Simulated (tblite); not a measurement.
Species: C5H6O.
Atom-mapped SMILES: `[CH3:1][c:2]1[cH:3][cH:4][cH:5][o:6]1` (hydrogens: H7, H8, H9 on C1; H10 on C3; H11 on C4; H12 on C5)

The geometry is computed with GFN2-xTB (gas phase).

(1) What internal coordinates does the optimisation give?

## Answers

(1) 
```
               bond  length (Å)
              C1–C2       1.487
              C2–C3       1.363
              C3–C4       1.418
              C4–C5       1.358
              C5–O6       1.346
              C2–O6       1.351
C1–H7, C1–H8, C1–H9       1.088
             C3–H10       1.071
             C4–H11       1.071
             C5–H12       1.072
```

Bonds in one row agree within 0.01 Å and their mean is given. A selection of angles:
```
    angle  degrees
 C2–C1–H7    110.5
 H7–C1–H8    107.9
 H7–C1–H9    109.1
 C1–C2–C3    131.7
 C1–C2–O6    118.5
 C3–C2–O6    109.8
 C2–C3–C4    106.4
C2–C3–H10    126.8
C4–C3–H10    126.8
 C3–C4–C5    105.8
C3–C4–H11    127.0
C5–C4–H11    127.1
 C4–C5–O6    110.6
C4–C5–H12    132.2
O6–C5–H12    117.2
 C2–O6–C5    107.4
```

The 6 heavy atoms lie in one plane (0.000 Å rms). The C–C distances run from 1.358 Å (C4–C5, aromatic) to 1.487 Å (C1–C2, drawn single), a spread of 0.129 Å. O6 (furan-type oxygen) is bent (angle 107.4°). The 5-membered ring C2–C3–C4–C5–O6 has internal angles of 105.8° to 110.6° (sum 540°, against 540° for a flat polygon); it is planar, 0.00 Å rms from its mean plane, widest ring torsion 0°.

Point group: Cs (tolerance 0.08 Å). Its GFN2-xTB frequencies are all real (lowest 56 cm⁻¹). 2 starts were optimised and ended at 0.00 and 0.16 kcal/mol (GFN2-xTB); the lowest of these is shown.

Time: under 0.1 s. Hardware: an Arm Neoverse V2 with one thread, shared host. This is the geometry optimisation.
